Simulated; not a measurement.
in.yaml

```yaml
crystal:
  periodic: [false, false, false]
  atoms:
    - {symbol: C, position_ang: [0.000000, -0.120265, 0.000000]}
    - {symbol: H, position_ang: [0.000000, 0.716546, -2.011249]}
    - {symbol: H, position_ang: [0.000000, 0.716546, 2.011249]}
basis:
  gaussian: {orbitals: cc-pVDZ, point_charges: [{charge: 1.00, position_ang: [3.290, -0.257, 0.481]}]}
magnetization: {spin_polarized: false, initial_magnetization: 2}
hamiltonian: {xc: {name: PBE}}
correlation: {method: ccsd, electrons: all}
```

```sh
$ dft run in.yaml --threads 1 --pin off --events-out ev --progress --plain --max-ram 2393MiB
```

Output:

```
219 factors; integrals over basis functions are off by at most 1.2e-3 eV
mean field evaluation 1: about -1054.8973 eV, gradient 1.9e1 eV
mean field evaluation 2: about -1054.8954 eV, gradient 1.9e1 eV
mean field evaluation 4: about -1055.8790 eV, gradient 8.8e0 eV
mean field evaluation 8: about -1056.6845 eV, gradient 7.6e-1 eV
mean field evaluation 16: about -1056.6902 eV, gradient 2.3e-3 eV
mean field evaluation 32: about -1055.9252 eV, gradient 5.2e0 eV
mean field evaluation 64: about -1053.9475 eV, gradient 1.5e1 eV
mean field -1056.69020033 eV, -38.8326486119 hartree, gradient 1.9e-6 eV, S^2 2.000000; 10 other end points of the search recorded, 0 dependent functions left out
unrestricted determinant -1052.41897498 eV, -38.6756839753 hartree, S^2 2.7462
reference -1049.66759312 eV, -38.5745725568 hartree; 5, 3 occupied and 19, 21 virtual orbitals, 219 factors
second order -3.90284057 eV of doubles, -0.51775150 eV of singles
cycle   1  -4.56609964 eV  change   -7.6e-1 eV  update   1.2e-1
cycle   2  -4.91987195 eV  change   -3.5e-1 eV  update   6.8e-2
cycle   3  -5.38427404 eV  change   -4.6e-1 eV  update   4.4e-2
...
cycle  23  -5.41242535 eV  change    1.2e-3 eV  update   3.6e-4
cycle  24  -5.41386751 eV  change   -1.4e-3 eV  update   1.5e-4
cycle  25  -5.41314348 eV  change    7.2e-4 eV  update   9.1e-5
cycle  26  -5.41361534 eV  change   -4.7e-4 eV  update   5.0e-5
cycle  27  -5.41342959 eV  change    1.9e-4 eV  update   3.5e-5
cycle  28  -5.41346055 eV  change   -3.1e-5 eV  update   1.7e-5
cycle  29  -5.41343409 eV  change    2.6e-5 eV  update   1.2e-5
cycle  30  -5.41339172 eV  change    4.2e-5 eV  update   8.0e-6
cycle  31  -5.41336619 eV  change    2.6e-5 eV  update   5.1e-6
cycle  32  -5.41336129 eV  change    4.9e-6 eV  update   3.7e-6
WARN: the results are in doubt because among natural orbitals full CI differs from the method by -0.400 eV
Total energy: -1055.08095440 eV, -38.7735099148 hartree
In doubt: among natural orbitals full CI differs from the method by -0.400 eV
```

Ran on 1 thread of Arm Neoverse V1, shared host: 1.3 s wall, 0.18 GiB peak host memory.
